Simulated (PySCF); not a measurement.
**NMR data sheet: methyl propanoate**

```
Formula                               : C4H8O2
SMILES                                : CCC(=O)OC
InChI                                 : InChI=1S/C4H8O2/c1-3-4(5)6-2/h3H2,1-2H3
Point group of the computed structure : C1
Degrees of unsaturation               : 1
Carbon signals                        : 4
Proton signals                        : 3
```

Mapped SMILES: `[CH3:1][CH2:2][C:3](=[O:4])[O:5][CH3:6]`. Each H is labelled by its parent atom.

[PySCF 2.14.0 with density-fitted response routines: shieldings: GIAO CAM-B3LYP/pcSseg-2; spin–spin couplings from B3LYP/pcJ-1 (without the spin–dipole term); coordinates at the PBE0-D3(BJ)/def2-SVP level; rapidly exchanging positions averaged; isolated molecule; single conformer; relativity neglected]

Scale: ¹H (31.34 ppm), ¹³C (182.55 ppm) against TMS; ¹⁷O (329.76 ppm) against H2O (reference shieldings calculated alike).

```tsv
carbon	δC, type	δH (multiplicity, J in Hz)	HMBC from (abs. J ≥ 3 Hz)	span of the C tensor (ppm)
C1	9.7, CH3	1.09 (t, 8.5)	H(C2)	15
C2	30.0, CH2	2.29 (q, 8.5)	H(C1)	44
C3	187.7, C	–	H(C6), H(C2), H(C1)	172
C6	53.5, CH3	3.61 (s)	–	76
```

Other nuclei:
```csv
atoms,nucleus,environment,δ (ppm),σ (ppm)
O4,¹⁷O,ester carbonyl oxygen,429.8,-100.0
O5,¹⁷O,ester alkoxy oxygen,178.3,151.5
```

Selected couplings (Hz, signed; the shortest-range and largest first, 30 at most; isotopes ¹³C, ¹H): ¹J(C6,H(C6)) 151.6, ¹J(C1,H(C1)) 134.6, ¹J(C2,H(C2)) 131.5, ¹J(C2,C3) 61.2, ¹J(C1,C2) 40.1, ²J(C3,C6) -2.6, ³J(H(C1),H(C2)) 8.5, ³J(C2,C6) 1.5.

1. Carbon types of the structure: 1 × C, 1 × CH2, 2 × CH3, which accounts for all hydrogens.
2. δC 187.7: ester carbonyl carbon; lone-pair donation from the attached heteroatom keeps it upfield of a ketone carbonyl.
3. δC 53.5: methyl carbon bonded to O; pulled downfield by the heteroatom.
4. δC 9.7: methyl carbon; a saturated carbon with 1 carbon neighbour and no heteroatom attached.
5. δH 3.61: hydrogen on a methyl carbon bonded to O; its carbon carries O, hence the downfield position.
6. δH 2.29: hydrogen on an sp3 CH2 α to a carbonyl; α to C=O.
7. The protons at 1.09 and 2.29 share a coupling of 8.5 Hz (vicinal).

Multiplet labels drop couplings under 1 Hz and merge nearly equal ones. Unscaled 3J(H,H) at this level run about 10 % above measured values. Shifts are as computed, not scaled to solution data. Of 1211 compounds with measured shifts, 218 miss one by over three times the rms of a fit or turn the order of signals round; such compounds aren't used in these exercises. Unscaled 17O shifts of doubly bonded oxygen tend to come out too high, by tens of ppm or more. Experimental scales use liquid or dissolved standards, which lie at an offset from isolated H2O (liquid H2O: subtract about 36 ppm).

Wall times with 14 atoms in the input: B3LYP/pcJ-1 indirect spin-spin coupling, 22 s; CAM-B3LYP/pcSseg-2 NMR shielding, 48 s. They ran on one thread (processor not recorded). Each time covers all that its run computed.
